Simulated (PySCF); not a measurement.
Gas-phase reaction: 6 C₄H₈ (1-butene) = C₆H₆ + 6 C₃H₇ (n-propyl)

Computed with PySCF (xtb for GFN2) and rigid-rotor harmonic-oscillator thermochemistry at 1 bar. Table values come from the NASA 1993 polynomials. S°(298 K) at PBE0/def2-TZVP differs from the NASA 1993 table for C₄H₈ (1-butene) (-15 J/mol/K); whether the harmonic model or the table's entry is off was not settled. † marks an energy on the PBE0/def2-TZVP geometry and frequencies; other levels use their own. CCSD(T) freezes the core. 6-31G* has spherical d functions here. Open shells (unrestricted): C₃H₇ (n-propyl) (multiplicity 2); the rest are closed-shell singlets. GFN2 has no spin-polarisation term. B3LYP is the form with VWN-RPA correlation. For this reaction the table lies outside the span of B3LYP, M06-2X, MP2, r2SCAN, ωB97M-V, ωB97X-V in their largest bases here; which side is off was not settled. No R ln 2 is added for the mirror-image form of C₃H₇ (n-propyl). CCSD(T) isn't extrapolated to the basis-set limit. The harmonic model lacks anharmonicity and excited electronic states, which grow with temperature; levels with a mode under 35 cm⁻¹ are left out. Internal rotation in C₄H₈ (1-butene), C₃H₇ (n-propyl) is treated as a harmonic vibration of one conformer, which makes the entropy rough. The table's entry may be an old estimate for C₃H₇ (n-propyl) (not checked at source). Warning, point group unlike the PBE0 one: C₃H₇ (n-propyl) (GFN2-xTB).

log10 K (1 bar standard state):

```json
[
 {"T (K)": "500", "table": "-63.7", "B3LYP/def2-TZVP†": "-50.5", "CCSD(T)/def2-SVP†": "-55.5", "GFN2-xTB": "-77.0", "HF/6-31G*": "-20.0"},
 {"T (K)": "1600", "table": "-14.2", "B3LYP/def2-TZVP†": "-6.4", "CCSD(T)/def2-SVP†": "-8.0", "GFN2-xTB": "-13.4", "HF/6-31G*": "2.5"},
 {"T (K)": "1800", "table": "-11.8", "B3LYP/def2-TZVP†": "-4.2", "CCSD(T)/def2-SVP†": "-5.6", "GFN2-xTB": "-10.2", "HF/6-31G*": "3.7"},
 {"T (K)": "2000", "table": "-9.8", "B3LYP/def2-TZVP†": "-2.4", "CCSD(T)/def2-SVP†": "-3.7", "GFN2-xTB": "-7.6", "HF/6-31G*": "4.6"},
 {"T (K)": "2500", "table": "-6.3", "B3LYP/def2-TZVP†": "0.7", "CCSD(T)/def2-SVP†": "-0.3", "GFN2-xTB": "-3.0", "HF/6-31G*": "6.2"}
]
```
Ten kJ in ΔG° is worth 1.04 decades in K at 500 K and 0.21 at 2500 K.
